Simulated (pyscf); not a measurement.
H₂Si=C(Cl)–Cl + hydrogen (H₂) → H₃Si–CH(Cl)–Cl, an addition across a multiple bond or ene-type step (singlet surface; H–H broken, C–H, H–Si formed). Structures and frequencies: ωB97X-D3(BJ)/def2-SVP in PySCF. Energies in kcal/mol from the separated reactants.

Small-basis levels: PySCF, no dispersion term, spherical d functions. AM1 to PM7: differences of heats of formation from MOPAC, which are fitted to 298 K values and so differ in kind from electronic energies by zero-point and thermal terms. Cost: rough CPU time at the saddle relative to B3LYP/6-31G*, from one job on a shared machine.

| level | barrier | reaction energy | cost |
|---|---|---|---|
| HF/STO-3G | 90.4 | -95.8 | 0.04 |
| HF/3-21G | (withheld) | -67.7 | 0.06 |
| HF/6-31G* | 63.0 | -68.2 | 0.10 |
| MP2/6-31G* | (withheld) | -53.3 | 0.1 |
| BP86/6-31G* | 40.2 | -51.3 | 1 |
| B3LYP/3-21G | 53.6 | -57.1 | 0.6 |
| B3LYP/LANL2DZ | 55.3 | -55.9 | 0.6 |
| B3LYP/6-311+G** | 43.6 | -54.2 | 2 |
| PBE/def2-SVP | 34.1 | -53.2 | 1 |
| B3LYP/def2-SVP | 41.8 | -55.7 | 1 |
| PM3 | 52.3 | -29.0 | – |
| PM7 | 80.5 | +1.0 | – |
| ωB97M-D3(BJ)/def2-TZVP | (withheld) | -58.4 | – |

Q: What belongs in the gaps?

A: 
- HF/3-21G, barrier: 70.8
- MP2/6-31G*, barrier: 53.8
- ωB97M-D3(BJ)/def2-TZVP, barrier: 40.8

Against the last row the barrier runs from -6.8 (PBE/def2-SVP) to +49.6 kcal/mol (HF/STO-3G). ωB97M-D3(BJ)/def2-TZVP has limits of its own. From the product side, H₃Si–CH•–Cl + Cl• lies, by one bond made or cut, 23.2 kcal/mol under this saddle at ωB97M-D3(BJ)/def2-TZVP. H₂Si=C(Cl)–Cl lies 77.0 kcal/mol over its isomer H₂C=Si(Cl)–Cl (electronic energy, ωB97M-D3(BJ)/def2-TZVP). H₃Si–CH(Cl)–Cl lies 85.7 kcal/mol over its isomer H₃C–SiH(Cl)–Cl (electronic energy, ωB97M-D3(BJ)/def2-TZVP). One saddle was located; it need not be the lowest between these sides. One closed-shell reference is unstable to symmetry breaking; treat the single-reference values with care.
